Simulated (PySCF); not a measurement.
Species: C4H7NO.
Z-matrix (Å and degrees, PBE0-D3(BJ)/def2-SVP geometry), rows numbered from 1:
```
C 
C   1  1.3428
C   2  1.4957  1  122.76
N   2  1.4034  1  119.26  3   179.97
C   4  1.3665  2  129.50  1   179.78
O   5  1.2061  4  127.22  2     0.22
H   1  1.0933  2  121.92  3   179.96
H   1  1.0897  2  120.36  3    -0.04
H   3  1.0991  2  111.31  1  -120.35
H   3  1.0991  2  111.37  1   121.60
H   3  1.0975  2  109.35  1     0.57
H   4  1.0134  2  115.32  1     0.06
H   5  1.1179  4  110.35  2  -179.85
```

Level: wB97X-D/def2-SVPD in PySCF, non-relativistic, on one gas-phase PBE0-D3(BJ)/def2-SVP geometry that isn't relaxed in the solvent. The solvent is an IEF-PCM continuum (van der Waals radii × 1.2), and excitations are vertical TDDFT with non-equilibrium linear response and a frozen core. Specific hydrogen bonds and non-electrostatic terms are outside this model.

```csv
run,E − E(gas) (kcal/mol),HOMO (eV),HOMO–LUMO gap (eV),dipole (D),lowest singlet (eV),static polarisability (au)
gas,0.00,-8.51,9.82,2.98,5.44,64.4
P,-5.49,-8.41,9.79,3.78,5.55,80.5
Q,-2.95,-8.45,9.80,3.39,5.49,72.7
```

Problem. The runs were made in chloroform and cyclohexane. Which run belongs to which solvent?

Solution. P = chloroform, Q = cyclohexane. The dielectric constants are 2.017 (cyclohexane), 4.711 (chloroform), and the energy falls further as ε rises. The optical constants n² used for the excitations are 2.04, 2.09 in the same order. In this model the ground state sees the solvent through ε alone.

Problem. How constant is the ratio of the lowering to (ε − 1)/(2ε + 1)?

Solution. 
| solvent | (ε − 1)/(2ε + 1) | E − E(gas) (kcal/mol) | ratio (kcal/mol) | polarisation term (kcal/mol) |
| --- | --- | --- | --- | --- |
| cyclohexane | 0.202 | -2.95 | -14.6 | -3.19 |
| chloroform | 0.356 | -5.49 | -15.4 | -6.36 |

The ratio changes by +5.6 % in size from cyclohexane to chloroform. The polarisation term is half the interaction of the solute with the induced surface charges.

The pairwise dispersion term of wB97X-D wasn't added to the energies; at a given geometry it leaves orbitals and properties as they are.

Time and hardware: 3 timed runs behind this (TDDFT wB97X-D/def2-SVPD; inputs of 13 atoms) needed 22 to 26 s of wall time each, on one thread of Intel Xeon Platinum 8488C. The hosts were shared with other jobs.
